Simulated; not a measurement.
Isolated molecules relaxed with PBE0-D4/def2-TZVP; ΔE leaves out vibrations. CCSD(T)/CBS adds triple-zeta CCSD(T) − MP2 to the extrapolated MP2 energy (def2 sets, frozen cores). This one scheme is used for every species. DFT in def2-TZVPP. B3LYP here is the variant with VWN-RPA as its local correlation; programs differ in this. One conformer a species, not always the lowest.

`CCC(O)(F)F` + CH₃NH₂ → `CNC(O)(F)F` + `CC`  (substitution at a C–C bond)

```
             level  ΔE (kJ/mol)  difference from CCSD(T)/CBS
          B3LYP-D4         -2.0                         -4.7
           ωB97X-V         -2.0                         -4.7
              PBE0         -3.2                         -5.9
             B3LYP         -2.0                         -4.7
     HF/def2-TZVPP         -5.0                         -7.7
    MP2/def2-TZVPP         -0.5                         -3.2
   CCSD/def2-TZVPP         -0.7                         -3.4
SCS-MP2/def2-QZVPP          1.9                         -0.8
      HF/CBS(def2)         -4.4                         -7.1
     MP2/CBS(def2)          3.1                          0.4
       CCSD(T)/CBS          2.7                            0
```

Largest T1 diagnostic among the species: 0.011.

In def2-TZVPP, CCSD(T) changes the Hartree–Fock value by +4.1 kJ/mol (the triples alone add −0.2 kJ/mol) and MP2 changes it by +4.5 kJ/mol.

CCSD(T)/CBS has its own doubt, a few kJ/mol and more with outer-core shells, so smaller differences from it don't rank the levels.

Wall-clock times of runs on species here (7 to 12 atoms): PBE0-D4/def2-TZVPP single point (4 runs), 0.65 to 3.4 s each on 2 to 4 threads; wB97X-V/def2-TZVPP single point (4 runs), 2.4 to 8.5 s each on 2 to 4 threads; MP2/def2-QZVPP single point (3 runs), 4.9 to 39 s each on 2 to 4 threads; CCSD(T)/def2-QZVPP single point, 4.8 min on 2 threads. The processor was Arm Neoverse V1 (where recorded). Some hosts were shared, so the times are rough. The program was a development build.
